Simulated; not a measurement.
Molecule: NH$_{3}$ (charge 0, triplet). 
Coordinates optimised at B3LYP-D3(BJ)/def2-TZVP:
```xyz
4

N      0.0000     0.0000     0.0000
H     -0.6692    -0.8742     0.0049
H     -0.4211     1.0159     0.0515
H      1.0904    -0.1417    -0.0563
```
Charge 0, spin multiplicity 3.

Basis-set convergence of Hartree-Fock and CCSD correlation energies (hartree) with the program. Correlated levels leave the core frozen; radicals and triplets are spin-unrestricted; no spin-orbit term is included. Non-relativistic.

| basis | functions | E(HF) | E(corr, CCSD) |
|---|---|---|---|
| cc-pVDZ | 29 | -56.00159 | -0.18533 |
| cc-pVTZ | 72 | -56.03071 | -0.22222 |
| cc-pVQZ | 145 | -56.04086 | -0.23266 |

Extrapolate the correlation energy of the two largest sets (X = 3 and 4) as X^-3.

E(corr) = (64·(-0.23266) - 27·(-0.22222))/37 = -0.2403 Eh, an estimate of the basis-set limit. The largest set recovers 96.8 % of it.
